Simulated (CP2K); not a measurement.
# CH8BN (SMILES C[BH2-][NH3+]) at GFN1-xTB

What is the energy difference between two shapes of CH8BN at GFN1-xTB? 

Program for the calculation: CP2K 2026.2.

4 further runs of the same task are left out: 1 that didn't finish, 3 set aside as unsound or not needed.

## (1) The structure to begin with

The species is CH8BN (11 atoms), meant as a singlet with charge 0. SMILES: `C[BH2-][NH3+]`. Geometry: relaxed at GFN2-xTB.

Bond lengths: C1–B2 1.621 Å, B2–N3 1.662 Å, C1–H4 1.087 Å, C1–H5 1.092 Å, C1–H6 1.091 Å, B2–H7 1.192 Å, B2–H8 1.193 Å, N3–H9 1.013 Å, N3–H10 1.013 Å, N3–H11 1.014 Å. Some angles: C1–B2–N3 104.6°, C1–B2–H7 113.8°, C1–B2–H8 113.8°, N3–B2–H7 105.1°, N3–B2–H8 105.1°, B2–C1–H4 111.0°, B2–C1–H5 112.6°, B2–C1–H6 112.7°, B2–N3–H9 107.9°, B2–N3–H10 110.2°.

## (2) Energy and gradient at GFN1-xTB

Contents of run.inp:

```
&GLOBAL
  PROJECT run
  RUN_TYPE ENERGY_FORCE
  PRINT_LEVEL MEDIUM
&END

&FORCE_EVAL
  METHOD QS
  &DFT
    # Quickstep
    &QS
      METHOD XTB
      EPS_DEFAULT 1.0E-10
      &XTB
        GFN_TYPE 1
        CHECK_ATOMIC_CHARGES F
      &END
    &END
    # isolated system
    &POISSON
      PERIODIC NONE
      POISSON_SOLVER ANALYTIC
    &END
    &SCF
      SCF_GUESS ATOMIC
      EPS_SCF 1.0E-06
      MAX_SCF 40
      &OT
        MINIMIZER DIIS
        PRECONDITIONER FULL_ALL
      &END
      &OUTER_SCF
        EPS_SCF 1.0E-06
        MAX_SCF 8
      &END
    &END
    &PRINT
      &MOMENTS
        PERIODIC F
        REFERENCE COM
        MAX_MOMENT 1
      &END
      &MO_CUBES
        NLUMO 5
        NHOMO -1
        WRITE_CUBE F
      &END
      &HIRSHFELD OFF
      &END
    &END
  &END
  # atoms, cell and kinds
  &SUBSYS
    &CELL
      ABC 15.6 15.1 15.3
      PERIODIC NONE
    &END
    &COORD
      C      7.093210     8.054745     6.959525
      B      7.552000     7.160925     8.231075
      N      9.204320     7.334755     8.289905
      H      6.015230     8.014665     6.824365
      H      7.536200     7.711225     6.022845
      H      7.353130     9.108905     7.070375
      H      7.158500     7.576185     9.277155
      H      7.367290     5.991095     8.089175
      H      9.409390     8.321015     8.399355
      H      9.584770     6.804925     9.065085
      H      9.584080     6.999335     7.412035
    &END
  &END
  # extra output
  &PRINT
    &FORCES ON
    &END
  &END
&END
```

Command:

```sh
$ OMP_NUM_THREADS=1 cp2k.psmp -i run.inp -o run.out
```

The log of the run:

```text
CP2K| version string:                                       CP2K version 2026.2
[...]
 GLOBAL| Method name                                                        CP2K
[...]
 GLOBAL| Run type                                                   ENERGY_FORCE
[...]
                             - Atoms:                                         11
[...]
                             - Spherical basis functions:                     28
[...]
 Number of electrons:                                                         20
[...]
     1 OT DIIS     0.15E+00    0.0     0.02139298       -11.0348081563 -1.10E+01
[...]
     7 OT DIIS     0.15E+00    0.0     0.00000025       -11.0462594810 -1.21E-10
  *** SCF run converged in     7 steps ***
[...]
 TB_DIPOLE| Moment [Debye]          4.42375929       0.18897641       0.52515452
 TB_DIPOLE| Derivative [a.u.]       0.00000000       0.00000000       0.00000000
[...]
 ENERGY| Total FORCE_EVAL ( QS ) energy [hartree]            -11.046259481016653
 FORCES| Atomic forces [hartree/bohr]
 FORCES|   Atom     x               y               z               |f|
 FORCES|      1  1.50867098E-03 -6.15823894E-04  7.12464593E-04   1.77846366E-03
 FORCES|      2 -1.87445134E-03  5.35324406E-03 -7.60019645E-03   9.48334202E-03
 FORCES|      3  1.39139195E-03  1.40956148E-04 -4.41079955E-04   1.46642140E-03
 FORCES|      4 -3.09685495E-03 -1.21007518E-03  1.09403608E-03   3.50024392E-03
 FORCES|      5  1.67145242E-03 -1.28977474E-03 -5.39157692E-04   2.17898212E-03
 FORCES|      6  1.38969084E-03  1.23970108E-03  1.34614908E-03   2.29787222E-03
 FORCES|      7 -1.62020542E-04  2.11938561E-03  5.42577421E-03   5.82726966E-03
 FORCES|      8  8.97145975E-04 -5.50094088E-03 -4.98345670E-04   5.59585292E-03
 FORCES|      9  4.35388845E-04 -4.49570744E-03 -5.67248655E-05   4.51709713E-03
 FORCES|     10 -1.67993218E-03  2.78282054E-03 -3.88704657E-03   5.06708923E-03
 FORCES|     11 -4.80481995E-04  1.47621470E-03  4.44412724E-03   4.70747700E-03
 FORCES| Sum    -2.33645568E-17 -6.37510877E-17 -1.39645240E-16
 FORCES| Total atomic force                                       1.55276839E-16
[...]
```

Run time: 0.4 s. Hardware: 1 thread of Arm Neoverse V1, shared host.

## (3) The distorted shape

Contents of calc.inp:

```
&FORCE_EVAL
   METHOD QUICKSTEP
   &DFT
      CHARGE 0
      MULTIPLICITY 1
      # Quickstep
      &QS
         METHOD XTB
         EPS_DEFAULT 1.0E-10
         &XTB
            GFN_TYPE 1
            CHECK_ATOMIC_CHARGES F
         &END XTB
      &END QS
      &POISSON
         PERIODIC NONE
         POISSON_SOLVER ANALYTIC
      &END POISSON
      &SCF
         SCF_GUESS ATOMIC
         EPS_SCF 1.0E-06
         MAX_SCF 40
         &OT ON
            MINIMIZER DIIS
            PRECONDITIONER FULL_ALL
         &END OT
         &OUTER_SCF
            EPS_SCF 1.0E-06
            MAX_SCF 8
         &END OUTER_SCF
      &END SCF
      &PRINT
         &MOMENTS
            PERIODIC F
            REFERENCE COM
            MAX_MOMENT 1
         &END MOMENTS
         &MO_CUBES
            NLUMO 5
            NHOMO -1
            WRITE_CUBE F
         &END MO_CUBES
         &HIRSHFELD OFF
         &END HIRSHFELD
      &END PRINT
   &END DFT
   &SUBSYS
      # box in angstrom
      &CELL
         ABC [angstrom] 15.4 15.2 15.4
         PERIODIC NONE
      &END CELL
      &COORD
         C      6.982375     8.106197     7.052244
         B      7.466982     7.206745     8.329805
         N      9.154926     7.501702     8.404761
         H      5.982716     8.071885     6.906548
         H      7.318640     7.733552     6.019132
         H      7.159410     9.212837     7.155374
         H      6.938286     7.725757     9.380868
         H      7.162184     5.987163     8.166925
         H      9.200114     8.342083     8.446115
         H      9.417284     6.878661     9.107181
         H      9.416092     7.069923     7.426226
      &END COORD
   &END SUBSYS
   # extra output
   &PRINT
      &FORCES ON
      &END FORCES
   &END PRINT
&END FORCE_EVAL

&GLOBAL
   PROJECT calc
   RUN_TYPE ENERGY_FORCE
   PRINT_LEVEL MEDIUM
&END GLOBAL
```

Command:

```sh
$ OMP_NUM_THREADS=1 cp2k.psmp -i calc.inp > calc.out 2>&1
```

The log of the run:

```text
CP2K| version string:                                       CP2K version 2026.2
[...]
 GLOBAL| Method name                                                        CP2K
[...]
 GLOBAL| Run type                                                   ENERGY_FORCE
[...]
                             - Atoms:                                         11
[...]
                             - Spherical basis functions:                     28
[...]
 Number of electrons:                                                         20
[...]
     1 OT DIIS     0.15E+00    0.0     0.02004402       -10.9729032505 -1.10E+01
[...]
     7 OT DIIS     0.15E+00    0.0     0.00000032       -10.9829944811 -1.51E-10
  *** SCF run converged in     7 steps ***
[...]
 TB_DIPOLE| Moment [Debye]          4.12570112       0.04375411       0.34188002
 TB_DIPOLE| Derivative [a.u.]       0.00000000       0.00000000       0.00000000
[...]
 ENERGY| Total FORCE_EVAL ( QS ) energy [hartree]            -10.982994481132284
 FORCES| Atomic forces [hartree/bohr]
 FORCES|   Atom     x               y               z               |f|
 FORCES|      1  5.82944974E-02  6.81648556E-03 -1.86782973E-02   6.15921399E-02
 FORCES|      2 -2.93021362E-02  1.21705010E-02  3.10990486E-04   3.17306318E-02
 FORCES|      3 -4.32294268E-02 -2.86366971E-01 -9.29236285E-02   3.04153951E-01
 FORCES|      4 -7.01702696E-02 -7.86565432E-03  2.15455422E-03   7.06426030E-02
 FORCES|      5  6.80952727E-03  1.22309427E-02  2.73853711E-02   3.07558802E-02
 FORCES|      6  9.18299585E-03 -1.93725423E-02 -3.01310683E-03   2.16495178E-02
 FORCES|      7  1.80465813E-02 -1.42554310E-02 -1.64725819E-02   2.82885554E-02
 FORCES|      8  1.67616231E-02  2.07601354E-02  6.45304394E-03   2.74513571E-02
 FORCES|      9  2.40420976E-02  2.55914973E-01  1.91039318E-02   2.57750764E-01
 FORCES|     10  1.61980135E-02 -7.38088205E-03  2.34748367E-02   2.94604993E-02
 FORCES|     11 -6.63350351E-03  2.73484423E-02  5.22048863E-02   5.93067519E-02
 FORCES| Sum     1.82145965E-17 -2.60208521E-16 -1.59594560E-16
 FORCES| Total atomic force                                       3.05795143E-16
[...]
```

Run time: 0.38 s. Hardware: 1 thread of Arm Neoverse V1, shared host.

## (4) Summary of results

Level: GFN1-xTB.

| quantity | value |
| --- | --- |
| first shape: total energy | -11.04626 Eh |
| first shape: dipole moment (from atomic charges alone) | 4.46 D |
| first shape: HOMO energy | -10.93 eV |
| first shape: dispersion energy | -6.86 kJ/mol |
| first shape: largest force on an atom | 0.488 eV/Å |
| distorted shape: total energy | -10.98299 Eh |
| distorted shape: dipole moment (from atomic charges alone) | 4.14 D |
| distorted shape: HOMO energy | -11.02 eV |
| distorted shape: dispersion energy | -6.92 kJ/mol |
| distorted shape: largest force on an atom | 15.640 eV/Å |
| energy change with the atoms displaced | 1.722 eV |

In words: With the atoms displaced the energy rises by 1.72 eV (40 kcal/mol). The first shape isn't relaxed at this level, so the change isn't measured from a minimum. The largest force (first shape) is 0.49 eV/Å: the shape isn't a stationary point for this species at this level. The dipole (first shape) comes from point charges on the atoms alone, without atomic dipoles, so it is partial. The dipole (distorted shape) comes from point charges on the atoms alone, without atomic dipoles, so it is partial.
